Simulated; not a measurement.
# Energy of hypothetical lonsdaleite-type Bi (space group No. 194, four atoms per cell) less that of rhombohedral A7 Bi, by level of theory

No measured value is used here.

```
level (code)         value (meV/atom)
-------------------  ----------------
PBE               (withheld)
PBEsol                   133
PBE-D3(BJ)               181
```

Problem. What belongs in the gaps?

Solution. 
- PBE, value (meV/atom): 75

Density-functional levels without +SOC have no spin–orbit coupling. Each level is taken at its own relaxed cell. The program's density-functional and Hartree–Fock values are scalar-relativistic unless marked +SOC, with PAW data made under PBE.
